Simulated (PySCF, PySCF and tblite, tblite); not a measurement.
# C₄H₈O: conformers and averaged spectra, part 2 of 4

PySCF and tblite. Atoms count from 0.

## Step 8: DFT optimisation, start 4: PBE0-D3(BJ)/def2-SVP

Job settings and geometry (Å):

```
{"job": {"kind": "geom", "xc": "PBE0", "basis": "def2-SVP", "d3": "d3bj", "grid": 1, "maxiter": 40}, "charge": 0, "multiplicity": 1}
C      2.118386     0.269287    -0.882913
C      0.881402     0.569168    -0.537369
C     -0.050132    -0.363612     0.170471
C     -1.366822    -0.526863    -0.601883
O     -2.095299     0.670495    -0.713546
H      2.553995    -0.690847    -0.656876
H      2.752569     0.969359    -1.399446
H      0.460415     1.536153    -0.778696
H     -0.276837     0.035347     1.165950
H      0.414152    -1.343096     0.293566
H     -1.978156    -1.303355    -0.117140
H     -1.160557    -0.839275    -1.628081
H     -2.257504     1.017726     0.171210
```

Log:

```text
step      E/eV     max force
  0     -6312.78598   0.9076
  1     -6312.82367   0.2604
  2     -6312.82704   0.2727
  3     -6312.82924   0.1467
  4     -6312.82983   0.0313
  5     -6312.82993   0.0058
```

Wall time 22 s (1 thread of Arm Neoverse V2, shared host); peak memory 0.43 GiB.

Gain 0.044 eV; displacement 0.05 Å root mean square.

## Step 9: DFT optimisation, start 5: PBE0-D3(BJ)/def2-SVP

Job settings and geometry (Å):

```
{"job": {"kind": "geom", "xc": "PBE0", "basis": "def2-SVP", "d3": "d3bj", "grid": 1, "maxiter": 40}, "charge": 0, "multiplicity": 1}
C      2.053171     0.079461     0.313836
C      0.944576     0.150717    -0.398432
C     -0.232763    -0.755487    -0.220853
C     -1.446833    -0.006433     0.355612
O     -1.997533     0.932618    -0.533604
H      2.187819    -0.670272     1.076270
H      2.875550     0.757681     0.162118
H      0.843977     0.909728    -1.165154
H      0.022479    -1.569001     0.459262
H     -0.519744    -1.179252    -1.186346
H     -1.158946     0.477267     1.300826
H     -2.251641    -0.716373     0.560824
H     -1.324500     1.589831    -0.742087
```

Log:

```text
step      E/eV     max force
  0     -6312.77496   0.8817
  1     -6312.81769   0.4950
  2     -6312.81582   0.4963
  3     -6312.82324   0.1718
  4     -6312.82424   0.1215
  5     -6312.82493   0.1870
  6     -6312.82563   0.1134
  7     -6312.82605   0.1018
  8     -6312.82596   0.0570
  9     -6312.82615   0.0094
```

It took 37 s on 1 thread of Arm Neoverse V2, shared host; peak memory 0.43 GiB.

Relaxing gained 0.051 eV and moved the atoms by 0.10 Å on average (rms).

## Step 10: DFT optimisation, start 6: PBE0-D3(BJ)/def2-SVP

Job settings and geometry (Å):

```
{"job": {"kind": "geom", "xc": "PBE0", "basis": "def2-SVP", "d3": "d3bj", "grid": 1, "maxiter": 40}, "charge": 0, "multiplicity": 1}
C     -1.372800     1.065644     0.058437
C     -0.797524     0.230180     0.904171
C      0.271216    -0.777966     0.600638
C      1.323147    -0.327654    -0.413980
O      2.148553     0.701035     0.076752
H     -1.131171     1.105917    -0.990736
H     -2.139318     1.749003     0.382504
H     -1.104553     0.236760     1.943207
H     -0.208124    -1.689580     0.231443
H      0.778244    -1.036358     1.535275
H      0.835265    -0.022868    -1.351432
H      1.996788    -1.158527    -0.637957
H      1.581919     1.414909     0.392102
```

Log:

```text
step      E/eV     max force
  0     -6312.76043   0.7936
  1     -6312.81347   0.2372
  2     -6312.82629   0.3209
  3     -6312.82482   0.3370
  4     -6312.83194   0.1872
  5     -6312.83833   0.1102
  6     -6312.84053   0.2809
  7     -6312.84383   0.1263
  8     -6312.84604   0.0939
  9     -6312.84774   0.0564
 10     -6312.84814   0.0581
 11     -6312.84827   0.0485
 12     -6312.84834   0.0110
```

Run time: 49 s. Hardware: 1 thread of Arm Neoverse V2, shared host; peak memory 0.44 GiB.

The energy fell by 0.088 eV, and the atoms moved 0.28 Å (root mean square).

## Step 11: DFT optimisation, start 7: PBE0-D3(BJ)/def2-SVP

Job settings and geometry (Å):

```
{"job": {"kind": "geom", "xc": "PBE0", "basis": "def2-SVP", "d3": "d3bj", "grid": 1, "maxiter": 40}, "charge": 0, "multiplicity": 1}
C     -1.878254    -0.074018    -0.820720
C     -1.170511     0.625439     0.045872
C      0.283709     0.459854     0.360706
C      1.139156    -0.074239    -0.787912
O      2.483428    -0.259198    -0.408598
H     -1.456272    -0.868617    -1.410476
H     -2.925372     0.123544    -0.975289
H     -1.650881     1.413754     0.613140
H      0.383061    -0.218882     1.214060
H      0.679894     1.431372     0.681204
H      1.074681     0.605963    -1.649566
H      0.788651    -1.062345    -1.093091
H      2.838111     0.582719    -0.101388
```

Log:

```text
step      E/eV     max force
  0     -6312.72234   0.8543
  1     -6312.77750   0.1590
  2     -6312.77988   0.5001
  3     -6312.78590   0.3823
  4     -6312.78437   0.4823
  5     -6312.79232   0.3869
  6     -6312.79410   0.3930
  7     -6312.79833   0.1522
  8     -6312.79967   0.2654
  9     -6312.80121   0.0577
 10     -6312.80155   0.0910
 11     -6312.80175   0.0475
 12     -6312.80185   0.0213
```

It took 48 s on 1 thread of Arm Neoverse V2, shared host; peak memory 0.44 GiB.

The energy fell by 0.080 eV, and the atoms moved 0.26 Å (root mean square).

## Step 12: Shieldings, conformer 1: PBE0/pcSseg-1

Job settings and geometry (Å):

```
{"job": {"xc": "PBE0", "basis": "pcSseg-1", "kind": "nmr", "pop": true}, "charge": 0, "multiplicity": 1}
C     -0.949043    -0.541694    -1.584940
C     -0.871681     0.317525    -0.563982
C      0.403344     0.838627     0.019445
C      0.762234     0.078685     1.299351
O      0.977522    -1.280453     1.062258
H     -0.051954    -0.869946    -2.120714
H     -1.908944    -0.928690    -1.937424
H     -1.798054     0.620388    -0.057797
H      0.310557     1.913204     0.250723
H      1.228135     0.719144    -0.702055
H     -0.031606     0.247005     2.057546
H      1.694751     0.485788     1.721291
H      0.230350    -1.599095     0.538572
```

Log:

```text
coarse grid: 10392 points
cycle   1  E = -232.0133497487  dE =  4.458e-01  |g| = 6.230e-01  |ddm| = 2.986e+00
cycle   2  E = -231.9616370891  dE =  5.171e-02  |g| = 8.369e-01  |ddm| = 1.129e+00
cycle   3  E = -232.0882832629  dE = -1.266e-01  |g| = 7.476e-02  |ddm| = 7.128e-01
cycle   4  E = -232.0893094546  dE = -1.026e-03  |g| = 2.867e-02  |ddm| = 7.478e-02
cycle   5  E = -232.0894975786  dE = -1.881e-04  |g| = 9.080e-03  |ddm| = 2.827e-02
cycle   6  E = -232.0895137175  dE = -1.614e-05  |g| = 3.918e-03  |ddm| = 8.916e-03
cycle   7  E = -232.0895175901  dE = -3.873e-06  |g| = 3.499e-04  |ddm| = 3.022e-03
final grid: 99016 points
cycle   8  E = -232.1303089859  dE = -2.334e-05  |g| = 9.181e-03  |ddm| = 2.210e-02
cycle   9  E = -232.1302969920  dE =  1.199e-05  |g| = 1.225e-02  |ddm| = 1.465e-02
cycle  10  E = -232.1303268590  dE = -2.987e-05  |g| = 1.132e-03  |ddm| = 8.565e-03
cycle  11  E = -232.1303271292  dE = -2.702e-07  |g| = 1.710e-04  |ddm| = 9.220e-04
cycle  12  E = -232.1303271330  dE = -3.775e-09  |g| = 1.154e-04  |ddm| = 1.933e-04
cycle  13  E = -232.1303271363  dE = -3.319e-09  |g| = 2.004e-05  |ddm| = 9.822e-05
cycle  14  E = -232.1303271364  dE = -9.322e-11  |g| = 2.599e-06  |ddm| = 1.883e-05
converged SCF energy = -232.1303271364

GIAO shielding tensors (ppm)
atom      isotropic    diamagn.    paramagn.     s11        s22        s33       span
  0 C       56.198     255.031    -198.833    -60.739     75.436    153.896    214.635
  1 C       38.959     257.978    -219.019    -80.967     41.303    156.540    237.507
  2 C      143.484     248.572    -105.088    132.089    145.837    152.526     20.437
  3 C      124.608     243.529    -118.921    102.380    114.509    156.935     54.554
  4 O      303.981     390.756     -86.775    269.111    311.935    330.898     61.788
  5 H       25.782      31.121      -5.339     22.048     25.278     30.020      7.971
  6 H       25.723      29.290      -3.566     22.711     25.002     29.456      6.745
  7 H       25.294      31.729      -6.435     23.144     25.564     27.173      4.028
  8 H       29.022      30.232      -1.211     25.251     27.232     34.581      9.330
  9 H       29.165      31.267      -2.101     25.578     28.119     33.799      8.222
 10 H       28.009      29.621      -1.613     23.217     27.006     33.803     10.586
 11 H       27.739      28.515      -0.777     23.783     26.923     32.510      8.727
 12 H       30.409      33.547      -3.138     20.265     29.539     41.425     21.160
```

It took 9.3 s on 1 thread of Arm Neoverse V2, shared host; peak memory 0.63 GiB.

Key values: HOMO -7.54 eV, LUMO -0.05 eV; dipole 1.68 D.

## Step 13: Single-point energy, conformer 1: PBE0/def2-TZVP

Changed since step 12:

```diff
@@ -1,2 +1,2 @@
-{"job": {"xc": "PBE0", "basis": "pcSseg-1", "kind": "nmr", "pop": true}, "charge": 0, "multiplicity": 1}
+{"job": {"xc": "PBE0", "basis": "def2-TZVP", "kind": "sp"}, "charge": 0, "multiplicity": 1}
 C     -0.949043    -0.541694    -1.584940
```

Log:

```text
coarse grid: 10392 points
cycle   1  E = -232.1735681695  dE =  4.380e-01  |g| = 6.457e-01  |ddm| = 2.494e+00
cycle   2  E = -232.0999207367  dE =  7.365e-02  |g| = 9.195e-01  |ddm| = 1.601e+00
cycle   3  E = -232.2539551560  dE = -1.540e-01  |g| = 8.586e-02  |ddm| = 1.105e+00
cycle   4  E = -232.2552740123  dE = -1.319e-03  |g| = 3.365e-02  |ddm| = 8.495e-02
cycle   5  E = -232.2555354495  dE = -2.614e-04  |g| = 9.204e-03  |ddm| = 3.379e-02
cycle   6  E = -232.2555518089  dE = -1.636e-05  |g| = 3.907e-03  |ddm| = 9.880e-03
cycle   7  E = -232.2555555501  dE = -3.741e-06  |g| = 5.604e-04  |ddm| = 2.691e-03
final grid: 99016 points
cycle   8  E = -232.2463633714  dE = -5.693e-05  |g| = 8.981e-03  |ddm| = 6.020e-02
cycle   9  E = -232.2463521210  dE =  1.125e-05  |g| = 1.184e-02  |ddm| = 1.363e-02
cycle  10  E = -232.2463798337  dE = -2.771e-05  |g| = 1.260e-03  |ddm| = 9.077e-03
cycle  11  E = -232.2463801202  dE = -2.865e-07  |g| = 2.706e-04  |ddm| = 1.222e-03
cycle  12  E = -232.2463801351  dE = -1.495e-08  |g| = 9.830e-05  |ddm| = 2.591e-04
cycle  13  E = -232.2463801372  dE = -2.118e-09  |g| = 3.921e-05  |ddm| = 9.000e-05
cycle  14  E = -232.2463801376  dE = -3.814e-10  |g| = 4.929e-06  |ddm| = 3.369e-05
converged SCF energy = -232.2463801376
```

Wall time 8.5 s (1 thread of Arm Neoverse V2, shared host); peak memory 0.86 GiB.

This run: HOMO -7.56 eV, LUMO -0.11 eV; dipole 1.69 D.

## Step 14: Shieldings, conformer 2: PBE0/pcSseg-1

Job settings and geometry (Å):

```
{"job": {"xc": "PBE0", "basis": "pcSseg-1", "kind": "nmr", "pop": false}, "charge": 0, "multiplicity": 1}
C      2.191922     0.180225    -0.212601
C      1.090658     0.151260     0.539129
C     -0.180811    -0.549138     0.185405
C     -1.353818     0.409506    -0.009587
O     -2.568602    -0.253898    -0.219365
H      2.242037    -0.347618    -1.170910
H      3.086137     0.724591     0.101937
H      1.088491     0.697743     1.491769
H     -0.463452    -1.257134     0.984304
H     -0.037491    -1.143725    -0.734302
H     -1.115189     1.116508    -0.829807
H     -1.485080     1.020357     0.898786
H     -2.499187    -0.748192    -1.042487
```

Log:

```text
coarse grid: 10392 points
cycle   1  E = -232.0107181505  dE =  4.413e-01  |g| = 6.218e-01  |ddm| = 2.992e+00
cycle   2  E = -231.9661383129  dE =  4.458e-02  |g| = 8.153e-01  |ddm| = 1.142e+00
cycle   3  E = -232.0858590019  dE = -1.197e-01  |g| = 7.522e-02  |ddm| = 7.168e-01
cycle   4  E = -232.0868932686  dE = -1.034e-03  |g| = 2.804e-02  |ddm| = 7.763e-02
cycle   5  E = -232.0870753931  dE = -1.821e-04  |g| = 8.018e-03  |ddm| = 2.796e-02
cycle   6  E = -232.0870877439  dE = -1.235e-05  |g| = 3.842e-03  |ddm| = 8.210e-03
cycle   7  E = -232.0870914772  dE = -3.733e-06  |g| = 2.652e-04  |ddm| = 2.829e-03
final grid: 99016 points
cycle   8  E = -232.1279572176  dE = -2.446e-05  |g| = 8.620e-03  |ddm| = 2.074e-02
cycle   9  E = -232.1279469057  dE =  1.031e-05  |g| = 1.136e-02  |ddm| = 1.473e-02
cycle  10  E = -232.1279733997  dE = -2.649e-05  |g| = 1.203e-03  |ddm| = 8.673e-03
cycle  11  E = -232.1279737041  dE = -3.044e-07  |g| = 1.794e-04  |ddm| = 9.611e-04
cycle  12  E = -232.1279737080  dE = -3.957e-09  |g| = 1.291e-04  |ddm| = 2.150e-04
cycle  13  E = -232.1279737121  dE = -4.101e-09  |g| = 1.390e-05  |ddm| = 1.025e-04
cycle  14  E = -232.1279737122  dE = -4.604e-11  |g| = 3.115e-06  |ddm| = 1.622e-05
converged SCF energy = -232.1279737122

GIAO shielding tensors (ppm)
atom      isotropic    diamagn.    paramagn.     s11        s22        s33       span
  0 C       59.457     254.378    -194.922    -55.387     81.107    152.650    208.037
  1 C       41.298     256.710    -215.411    -81.914     48.067    157.742    239.656
  2 C      139.675     248.519    -108.844    115.921    139.761    163.341     47.420
  3 C      118.338     245.670    -127.332     87.653    107.270    160.092     72.439
  4 O      291.341     386.203     -94.862    261.819    290.136    322.067     60.248
  5 H       25.874      31.112      -5.239     22.580     25.395     29.646      7.066
  6 H       25.978      28.749      -2.771     23.144     25.036     29.753      6.608
  7 H       25.368      31.227      -5.859     23.297     24.721     28.084      4.787
  8 H       28.784      30.439      -1.655     25.927     27.892     32.533      6.606
  9 H       29.464      32.624      -3.160     26.657     29.608     32.128      5.471
 10 H       27.844      30.648      -2.804     23.536     28.500     31.496      7.960
 11 H       27.744      29.705      -1.962     23.460     28.294     31.477      8.017
 12 H       31.498      31.686      -0.188     22.887     29.300     42.307     19.420
```

It took 7.5 s on 1 thread of Arm Neoverse V2, shared host; peak memory 0.61 GiB.

This run: HOMO -7.41 eV, LUMO 0.22 eV; dipole 1.41 D.

## Step 15: Single-point energy, conformer 2: PBE0/def2-TZVP

Changed since step 14:

```diff
@@ -1,2 +1,2 @@
-{"job": {"xc": "PBE0", "basis": "pcSseg-1", "kind": "nmr", "pop": false}, "charge": 0, "multiplicity": 1}
+{"job": {"xc": "PBE0", "basis": "def2-TZVP", "kind": "sp"}, "charge": 0, "multiplicity": 1}
 C      2.191922     0.180225    -0.212601
```

Log:

```text
coarse grid: 10392 points
cycle   1  E = -232.1717822633  dE =  4.336e-01  |g| = 6.443e-01  |ddm| = 2.480e+00
cycle   2  E = -232.1068438336  dE =  6.494e-02  |g| = 8.958e-01  |ddm| = 1.684e+00
cycle   3  E = -232.2524104142  dE = -1.456e-01  |g| = 8.626e-02  |ddm| = 1.204e+00
cycle   4  E = -232.2537256180  dE = -1.315e-03  |g| = 3.369e-02  |ddm| = 8.850e-02
cycle   5  E = -232.2539935579  dE = -2.679e-04  |g| = 7.581e-03  |ddm| = 2.983e-02
cycle   6  E = -232.2540033643  dE = -9.806e-06  |g| = 4.080e-03  |ddm| = 7.363e-03
cycle   7  E = -232.2540075055  dE = -4.141e-06  |g| = 3.599e-04  |ddm| = 2.660e-03
final grid: 99016 points
cycle   8  E = -232.2440806897  dE = -5.661e-05  |g| = 8.363e-03  |ddm| = 5.537e-02
cycle   9  E = -232.2440715414  dE =  9.148e-06  |g| = 1.078e-02  |ddm| = 1.314e-02
cycle  10  E = -232.2440953573  dE = -2.382e-05  |g| = 1.318e-03  |ddm| = 7.976e-03
cycle  11  E = -232.2440956776  dE = -3.203e-07  |g| = 2.703e-04  |ddm| = 1.299e-03
cycle  12  E = -232.2440956912  dE = -1.362e-08  |g| = 1.215e-04  |ddm| = 2.439e-04
cycle  13  E = -232.2440956947  dE = -3.519e-09  |g| = 2.893e-05  |ddm| = 9.865e-05
cycle  14  E = -232.2440956949  dE = -2.045e-10  |g| = 4.301e-06  |ddm| = 2.554e-05
converged SCF energy = -232.2440956949
```

Run time: 8 s. Hardware: 1 thread of Arm Neoverse V2, shared host; peak memory 0.87 GiB.

In short: HOMO -7.41 eV, LUMO 0.15 eV; dipole 1.34 D.

## Step 16: Shieldings, conformer 3: PBE0/pcSseg-1

Job settings and geometry (Å):

```
{"job": {"xc": "PBE0", "basis": "pcSseg-1", "kind": "nmr", "pop": false}, "charge": 0, "multiplicity": 1}
C     -2.205997     0.186769     0.305021
C     -1.139092    -0.013254    -0.469705
C      0.237267     0.499591    -0.192908
C      1.263956    -0.614963    -0.002768
O      2.550066    -0.131532     0.265710
H     -2.139774     0.778459     1.224168
H     -3.184967    -0.227081     0.049242
H     -1.256057    -0.615573    -1.380809
H      0.241356     1.142040     0.702154
H      0.567575     1.131370    -1.040501
H      1.249085    -1.287374    -0.886030
H      0.972776    -1.232299     0.861807
H      2.839417     0.384333    -0.494143
```

Log:

```text
coarse grid: 10392 points
cycle   1  E = -232.0099724334  dE =  4.412e-01  |g| = 6.246e-01  |ddm| = 2.991e+00
cycle   2  E = -231.9630819476  dE =  4.689e-02  |g| = 8.237e-01  |ddm| = 1.167e+00
cycle   3  E = -232.0858845366  dE = -1.228e-01  |g| = 7.642e-02  |ddm| = 7.337e-01
cycle   4  E = -232.0869371560  dE = -1.053e-03  |g| = 3.063e-02  |ddm| = 8.065e-02
cycle   5  E = -232.0871504385  dE = -2.133e-04  |g| = 9.915e-03  |ddm| = 3.030e-02
cycle   6  E = -232.0871717582  dE = -2.132e-05  |g| = 3.636e-03  |ddm| = 9.411e-03
cycle   7  E = -232.0871750862  dE = -3.328e-06  |g| = 2.295e-04  |ddm| = 2.717e-03
final grid: 99016 points
cycle   8  E = -232.1277746318  dE = -2.396e-05  |g| = 9.009e-03  |ddm| = 2.183e-02
cycle   9  E = -232.1277630556  dE =  1.158e-05  |g| = 1.196e-02  |ddm| = 1.508e-02
cycle  10  E = -232.1277920496  dE = -2.899e-05  |g| = 1.233e-03  |ddm| = 9.039e-03
cycle  11  E = -232.1277923731  dE = -3.235e-07  |g| = 1.888e-04  |ddm| = 1.002e-03
cycle  12  E = -232.1277923779  dE = -4.778e-09  |g| = 1.307e-04  |ddm| = 2.203e-04
cycle  13  E = -232.1277923821  dE = -4.205e-09  |g| = 1.351e-05  |ddm| = 1.035e-04
cycle  14  E = -232.1277923821  dE = -4.184e-11  |g| = 3.132e-06  |ddm| = 1.611e-05
converged SCF energy = -232.1277923821

GIAO shielding tensors (ppm)
atom      isotropic    diamagn.    paramagn.     s11        s22        s33       span
  0 C       58.967     254.052    -195.085    -56.170     79.752    153.318    209.488
  1 C       41.920     256.963    -215.044    -81.732     48.993    158.497    240.229
  2 C      139.697     248.312    -108.615    116.446    139.791    162.853     46.407
  3 C      118.424     245.035    -126.611     88.194    106.935    160.143     71.949
  4 O      292.513     386.108     -93.595    255.139    290.291    332.109     76.970
  5 H       25.778      30.866      -5.088     22.443     25.279     29.612      7.169
  6 H       25.935      28.667      -2.731     23.065     25.036     29.705      6.641
  7 H       25.413      31.346      -5.933     23.314     24.694     28.231      4.917
  8 H       28.954      31.941      -2.986     26.153     28.832     31.877      5.724
  9 H       29.264      31.280      -2.017     26.310     28.671     32.811      6.502
 10 H       27.630      30.316      -2.686     22.966     28.105     31.818      8.852
 11 H       27.932      29.708      -1.775     24.015     28.600     31.182      7.168
 12 H       31.619      31.291       0.328     23.164     29.221     42.472     19.308
```

Run time: 7.8 s. Hardware: 1 thread of Arm Neoverse V2, shared host; peak memory 0.6 GiB.

Key values: HOMO -7.41 eV, LUMO 0.22 eV; dipole 1.58 D.

## Step 17: Single-point energy, conformer 3: PBE0/def2-TZVP

Changed since step 16:

```diff
@@ -1,2 +1,2 @@
-{"job": {"xc": "PBE0", "basis": "pcSseg-1", "kind": "nmr", "pop": false}, "charge": 0, "multiplicity": 1}
+{"job": {"xc": "PBE0", "basis": "def2-TZVP", "kind": "sp"}, "charge": 0, "multiplicity": 1}
 C     -2.205997     0.186769     0.305021
```

Log:

```text
coarse grid: 10392 points
cycle   1  E = -232.1709821679  dE =  4.335e-01  |g| = 6.470e-01  |ddm| = 2.483e+00
cycle   2  E = -232.1028149131  dE =  6.817e-02  |g| = 9.058e-01  |ddm| = 1.693e+00
cycle   3  E = -232.2524416881  dE = -1.496e-01  |g| = 8.642e-02  |ddm| = 1.198e+00
cycle   4  E = -232.2537373511  dE = -1.296e-03  |g| = 3.610e-02  |ddm| = 8.639e-02
cycle   5  E = -232.2540387634  dE = -3.014e-04  |g| = 9.958e-03  |ddm| = 3.034e-02
cycle   6  E = -232.2540589607  dE = -2.020e-05  |g| = 4.074e-03  |ddm| = 8.695e-03
cycle   7  E = -232.2540630922  dE = -4.132e-06  |g| = 3.067e-04  |ddm| = 2.682e-03
final grid: 99016 points
cycle   8  E = -232.2439082136  dE = -5.889e-05  |g| = 8.667e-03  |ddm| = 6.286e-02
cycle   9  E = -232.2438978847  dE =  1.033e-05  |g| = 1.131e-02  |ddm| = 1.347e-02
cycle  10  E = -232.2439238263  dE = -2.594e-05  |g| = 1.353e-03  |ddm| = 8.102e-03
cycle  11  E = -232.2439241708  dE = -3.445e-07  |g| = 2.848e-04  |ddm| = 1.262e-03
cycle  12  E = -232.2439241860  dE = -1.516e-08  |g| = 1.351e-04  |ddm| = 2.659e-04
cycle  13  E = -232.2439241904  dE = -4.382e-09  |g| = 2.817e-05  |ddm| = 1.162e-04
cycle  14  E = -232.2439241906  dE = -1.918e-10  |g| = 4.562e-06  |ddm| = 2.416e-05
converged SCF energy = -232.2439241906
```

Run time: 7.8 s. Hardware: 1 thread of Arm Neoverse V2, shared host; peak memory 0.87 GiB.

In short: HOMO -7.40 eV, LUMO 0.15 eV; dipole 1.55 D.

[end of part 2 of 4]
